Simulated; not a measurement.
Program: an electronic-structure code.

Input file:

```yaml
crystal:
  periodic: [false, false, false]
  atoms:
    - { symbol: C, position_ang: [-0.518559, 0.487926, -0.337969] }
    - { symbol: O, position_ang: [-0.454629, -0.445328, 0.724977] }
    - { symbol: Si, position_ang: [0.814442, -1.413049, 1.253392] }
    - { symbol: H, position_ang: [-1.314585, 0.184332, -1.051291] }
    - { symbol: H, position_ang: [0.451083, 0.560003, -0.882491] }
    - { symbol: H, position_ang: [-0.78614, 1.489217, 0.062541] }
    - { symbol: H, position_ang: [1.869488, -0.931201, 0.185141] }
basis:
  gaussian: { orbitals: def2-SVP }
hamiltonian:
  xc: pbe
  dispersion: d4
neb:
  order_check: false
  images: 0
  f_tol: 0.05
  max_iterations: 8
  spring: 20.0
  final_atoms:
    - { symbol: C, position_ang: [-0.38289371, 0.61826647, -0.30185509] }
    - { symbol: O, position_ang: [0.23239129, 0.21842812, 0.90887341] }
    - { symbol: Si, position_ang: [1.02685898, -1.20805106, 1.30998473] }
    - { symbol: H, position_ang: [-0.28648637, -0.16208747, -1.09154478] }
    - { symbol: H, position_ang: [0.08326769, 1.56014263, -0.66166681] }
    - { symbol: H, position_ang: [-1.46032045, 0.82032195, -0.12174331] }
    - { symbol: H, position_ang: [0.84828258, -1.91512064, -0.08774817] }
  initial_path:
    images:
      - { positions_ang: [[-0.518559, 0.487926, -0.337969], [-0.454629, -0.445328, 0.724977], [0.814442, -1.413049, 1.253392], [-1.314585, 0.184332, -1.051291], [0.451083, 0.560003, -0.882491], [-0.78614, 1.489217, 0.062541], [1.869488, -0.931201, 0.185141]] }
      - { positions_ang: [[-0.5023029, 0.45734599, -0.37469626], [-0.4043069, -0.55734571, 0.52044799], [0.7879534, -1.40960047, 1.20628746], [-1.32013542, 0.27453181, -0.8417718], [0.23535679, 0.57192557, -1.01635808], [-0.56020061, 1.39370256, 0.03831408], [1.82473564, -0.79865976, 0.42207661]] }
      - { positions_ang: [[-0.4860468, 0.42676598, -0.41142352], [-0.3539848, -0.66936341, 0.31591898], [0.76146481, -1.40615194, 1.15918292], [-1.32568584, 0.36473163, -0.63225261], [0.01963058, 0.58384814, -1.15022516], [-0.33426122, 1.29818812, 0.01408716], [1.77998328, -0.66611852, 0.65901223]] }
      - { positions_ang: [[-0.4697907, 0.39618598, -0.44815078], [-0.3036627, -0.78138112, 0.11138997], [0.73497621, -1.40270341, 1.11207838], [-1.33123627, 0.45493144, -0.42273341], [-0.19609563, 0.59577071, -1.28409224], [-0.10832183, 1.20267368, -0.01013977], [1.73523092, -0.53357727, 0.89594784]] }
      - { positions_ang: [[-0.4535346, 0.36560597, -0.48487804], [-0.2533406, -0.89339882, -0.09313904], [0.70848762, -1.39925488, 1.06497385], [-1.33678669, 0.54513126, -0.21321421], [-0.41182184, 0.60769327, -1.41795932], [0.11761756, 1.10715924, -0.03436669], [1.69047856, -0.40103603, 1.13288346]] }
      - { positions_ang: [[-0.43727851, 0.33502596, -0.5216053], [-0.2030185, -1.00541653, -0.29766805], [0.68199902, -1.39580635, 1.01786931], [-1.34233711, 0.63533107, -0.00369502], [-0.62754805, 0.61961584, -1.5518264], [0.34355695, 1.01164479, -0.05859361], [1.6457262, -0.26849479, 1.36981907]] }
      - { positions_ang: [[-0.42640155, 0.39167406, -0.47765526], [-0.11593655, -0.7606476, -0.05635976], [0.75097101, -1.35825529, 1.07629239], [-1.13116696, 0.47584736, -0.22126497], [-0.4853849, 0.8077212, -1.37379448], [-0.01721853, 0.97338023, -0.07122355], [1.48623748, -0.59781996, 1.07830562]] }
      - { positions_ang: [[-0.41552459, 0.44832216, -0.43370521], [-0.02885459, -0.51587867, 0.18494853], [0.81994301, -1.32070423, 1.13471548], [-0.91999682, 0.31636365, -0.43883492], [-0.34322176, 0.99582656, -1.19576256], [-0.37799401, 0.93511566, -0.08385349], [1.32674875, -0.92714513, 0.78679218]] }
      - { positions_ang: [[-0.40464763, 0.50497026, -0.38975517], [0.05822737, -0.27110974, 0.42625683], [0.888915, -1.28315317, 1.19313856], [-0.70882667, 0.15687995, -0.65640487], [-0.20105861, 1.18393191, -1.01773064], [-0.73876949, 0.89685109, -0.09648343], [1.16726003, -1.2564703, 0.49527873]] }
      - { positions_ang: [[-0.39377067, 0.56161837, -0.34580513], [0.14530933, -0.02634081, 0.66756512], [0.95788699, -1.24560212, 1.25156165], [-0.49765652, -0.00260376, -0.87397483], [-0.05889546, 1.37203727, -0.83969873], [-1.09954497, 0.85858652, -0.10911337], [1.00777131, -1.58579547, 0.20376528]] }
      - { positions_ang: [[-0.38289371, 0.61826647, -0.30185509], [0.23239129, 0.21842812, 0.90887341], [1.02685898, -1.20805106, 1.30998473], [-0.28648637, -0.16208747, -1.09154478], [0.08326769, 1.56014263, -0.66166681], [-1.46032045, 0.82032195, -0.12174331], [0.84828258, -1.91512064, -0.08774817]] }
```

Run as:

```bash
$ dft run input.yaml --threads 1 --pin off --max-ram 2048MiB --backend cpu --events-out ev --progress --plain --runs-dir out
```

What happens when this is run?

The program refused the input.

```
Error: 2 input errors — fix all and re-run
  1. invalid value for `neb.images`: must be ≥ 1; got 0
  2. invalid value for `neb.initial_path`: its number of entries is 11 where neb.images is 0 — a listed band holds both endpoints and every movable image in path order, neb.images + 2 = 2 entries, and is never re-spaced: set neb.images to 9, or list 2 entries
```

Timing: the PBE-D4/def2-SVP path search behind this (7 atoms in its input) lasted 0.03 s of wall time on one thread of Arm Neoverse V2. The host was shared, so the time is rough. The program was a development build.
